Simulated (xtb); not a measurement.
xtb input:

```bash
xtb mol.xyz --gfn 2 --ohess tight --chrg 0 --uhf 2
```
mol.xyz:
```
2

F      0.46218572    -0.03489892     0.02334231
H     -0.49647637     0.02577624    -0.00028972
```

Q: Predict the final energy.

A: -5.01288 Eh (GFN2-xTB). With `--uhf 2` this is triplet HF, not the singlet ground state. The bond breaks during the optimisation, so the energy is essentially that of separated neutral H and F atoms.
